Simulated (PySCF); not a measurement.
An unknown is described by computed data only.

Formula: C4H7N.

| Property | Result |
| --- | --- |
| Rotational structure | rotational constants A, B, C: 10.679, 4.763, 3.765 GHz [PBE0-D3(BJ)/def2-SVP] |
| 1H NMR | chemical shifts (computed TMS as zero) by class: 6.43 (1 H), 6.42 (1 H), 3.91 (1 H), 2.83 (1 H), 1.84 (1 H), 0.77 (2 H) ppm [GIAO CAM-B3LYP/pcSseg-2] |
| Couplings | largest of the computed one-bond spin–spin couplings (means over like bonds): 13C–1H +179.0, 13C–1H +177.8, 13C–1H +149.2, 13C–1H +145.7, 13C–1H +139.9, 15N–1H -66.5 (×2), 13C–13C +61.1, 13C–13C +38.9 Hz [B3LYP/pcJ-1, spin–dipole term left out for some pairs] |
| 13C NMR | chemical shifts (computed TMS as zero) by class: 157.4 (1 C), 150.8 (1 C), 60.3 (1 C), 49.3 (1 C) ppm [GIAO CAM-B3LYP/pcSseg-2] |
| Triplet | lowest triplet excitation (Tamm–Dancoff): 4.23 eV [TDA CAM-B3LYP/def2-SVPD] |
| XPS | C1s 290.1, C1s 290.3, C1s 290.5, C1s 291.4, N1s 404.9 eV [ΔSCF SCAN, pcX-2 on the ionised atom, pcseg-1 elsewhere, spin-free X2C] |

Electronic properties: PySCF, gas phase, density fitting. Levels stand in brackets. The structure is a single PBE0-D3(BJ)/def2-SVP conformer in the gas phase; no vibrational or solvent corrections. NMR classes are plain means over equivalent atoms (diastereotopic ones count apart unless rotation or inversion swaps them), as if these changed places fast.

Question: Give a SMILES that accounts for the data.

Answer: Numbering: `[NH2:1][C@@H:2]1[CH:3]=[CH:4][CH2:5]1`. Its formula, C4H7N, gives 2 degrees of unsaturation: 1 ring and 1 π bond in the structure found. 4 carbons fall into 4 classes; from least to most shielded: alkene CH carbon [C3] (157.4 ppm), alkene CH carbon [C4] (150.8 ppm), ring sp3 carbon bound to nitrogen [C2] (60.3 ppm), allylic carbon [C5] (49.3 ppm). Hydrogen classes from least to most shielded: 1 H on an alkene CH carbon, C3 (6.43 ppm), 1 H on an alkene CH carbon, C4 (6.42 ppm), 1 H on an sp3 carbon bound to nitrogen, C2 (3.91 ppm), 1 H on an allylic carbon, C5 (2.83 ppm), 1 H on an allylic carbon, C5 (1.84 ppm), 2 H on a primary amine nitrogen, N1 (0.77 ppm). The couplings run between: +179.0 Hz, alkene CH carbon [C3] and its hydrogen; +177.8 Hz, alkene CH carbon [C4] and its hydrogen; +149.2 Hz, sp3 carbon bound to nitrogen [C2] and its hydrogen; +145.7 Hz, allylic carbon [C5] and its hydrogen; +139.9 Hz, allylic carbon [C5] and its hydrogen; -66.5 Hz, primary amine nitrogen [N1] and its hydrogen (with 1 like pair); +61.1 Hz, alkene CH carbon [C3] and alkene CH carbon [C4]; +38.9 Hz, sp3 carbon bound to nitrogen [C2] and alkene CH carbon [C3]. The core levels belong to: C1s 290.1 eV, alkene CH carbon [C3]; C1s 290.3 eV, alkene CH carbon [C4]; C1s 290.5 eV, allylic carbon [C5]; C1s 291.4 eV, sp3 carbon bound to nitrogen [C2]; N1s 404.9 eV, primary amine nitrogen [N1]. By its constants the optimised geometry is an asymmetric top. Structure: `N[C@@H]1C=CC1`. Computed isomers that give other values at the same levels: `CC1=N[C@H]1C` (rotational constant A: 11.425 GHz; this holds for the one conformer computed); `C=CN1CC1` (rotational constant A: 13.579 GHz; this holds for the one conformer computed); `C#C[C@@H](C)N` (rotational constant A: 8.557 GHz; this holds for the one conformer computed). The assignments are read from this structure; whether some other isomer fits the data as well wasn't checked. The mirror image fits equally.

Conformer computed: `[NH2:1][C@@H:2]1[CH:3]=[CH:4][CH2:5]1`: H–N1–C2–C3 55°, H–N1–C2–C3 174°.

Timing: 8 timed runs behind this (inputs of 12 atoms) took 9.7 to 46 s of wall time each (median 21 s), on one thread (processor not recorded). Of these: B3LYP/pcJ-1 indirect spin-spin coupling, 16 s; PBE0-D3(BJ)/def2-SVP geometry optimisation (4 runs), 9.7 to 22 s each; CAM-B3LYP/pcSseg-2 NMR shielding, 30 s; TDDFT CAM-B3LYP/def2-SVPD, 46 s. This isn't a like-for-like benchmark.
